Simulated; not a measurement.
Input file:

```yaml
crystal:
  periodic: [false, false, false]
  atoms:
    - {symbol: Ge, position_ang: [0.000000, -0.029427, 0.728639]}
    - {symbol: Al, position_ang: [0.000000, 0.088406, -1.859750]}
    - {symbol: H, position_ang: [0.000000, 1.225864, -0.440379]}
    - {symbol: H, position_ang: [0.000000, -1.471647, -2.287408]}
basis:
  gaussian: {orbitals: "6-31G*"}
total_charge: 1
correlation: {method: sc_nevpt2, electrons: outside_noble_gas, active_space: {window: {electrons: 4, orbitals: 4}}}
magnetization: {spin_polarized: true, initial_magnetization: 2}
```

```sh
$ dft run in.yaml --threads 1 --pin off --events-out ev --progress --plain --max-ram 2393MiB
```

Task: One thing in this input was set wrong on purpose, beside settings that are merely unusual. What is the gravest fault, and what does the program do?

Result: Active space on unrestricted orbitals. How the run ends: refused.
```
Error: invalid value for `correlation.active_space`: it starts from restricted Hartree–Fock orbitals; set hamiltonian.xc: hf without magnetization.spin_polarized
```

Timing: the calculation behind this (4 atoms in its input) lasted 0.03 s of wall time on one thread of Arm Neoverse V1. The host was shared, and the program was a development build.
